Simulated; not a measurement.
in.yaml

```yaml
crystal:
  periodic: [false, false, false]
  atoms:
    - {symbol: Ta, position_ang: [0.000000, 0.000000, 0.000000]}
    - {symbol: H, position_ang: [0.000000, 0.000000, 2.464000]}
basis:
  gaussian: {orbitals: def2-SVP}
magnetization: {spin_polarized: false}
correlation: {method: ccsd, electrons: outside_noble_gas}
accuracy: high
scf: {omitted_lower_state_checks: [cluster_reference]}
```

```sh
$ dft run in.yaml --threads 1 --pin off --events-out ev --progress --plain --max-ram 2393MiB
```

Q: Roughly how long does this take on 1 thread of Arm Neoverse V2, shared host, and how much host memory?

A: 1 s wall and 0.16 GiB.

```
these checks for a lower state are left out or cut short: cluster_reference
693 factors; integrals over basis functions are off by at most 2.9e-9 eV
mean field evaluation 1: about -1540.6292 eV, gradient 1.9e1 eV
mean field evaluation 2: about -1540.6346 eV, gradient 1.9e1 eV
mean field evaluation 4: about -1542.8695 eV, gradient 2.6e0 eV
mean field evaluation 8: about -1543.0957 eV, gradient 1.6e-1 eV
mean field evaluation 16: about -1543.0953 eV, gradient 1.9e-8 eV
mean field evaluation 32: about -1543.2591 eV, gradient 5.9e-1 eV
mean field evaluation 64: about -1543.2664 eV, gradient 4.3e-3 eV
mean field evaluation 96: about -1538.7470 eV, gradient 8.5e0 eV
mean field evaluation 128: about -1542.8754 eV, gradient 8.3e0 eV
mean field evaluation 160: about -1543.2225 eV, gradient 2.6e0 eV
...
cycle  52  -3.29792474 eV  change    2.3e-9 eV  update   6.7e-9
cycle  53  -3.29792474 eV  change    3.3e-9 eV  update   4.3e-9
cycle  54  -3.29792474 eV  change    2.3e-9 eV  update   2.4e-9
cycle  55  -3.29792474 eV  change    1.1e-9 eV  update   1.4e-9
cycle  56  -3.29792474 eV  change   5.2e-10 eV  update  9.0e-10
cycle  57  -3.29792474 eV  change  -9.5e-11 eV  update  6.0e-10
cycle  58  -3.29792474 eV  change   1.9e-10 eV  update  4.0e-10
cycle  59  -3.29792474 eV  change   2.3e-10 eV  update  2.8e-10
cycle  60  -3.29792474 eV  change   4.1e-10 eV  update  1.9e-10
cycle  61  -3.29792474 eV  change   1.8e-10 eV  update  1.2e-10
Total energy: -1546.56437430 eV, -56.8351924564 hartree
Checks for a lower state left out: cluster_reference
```
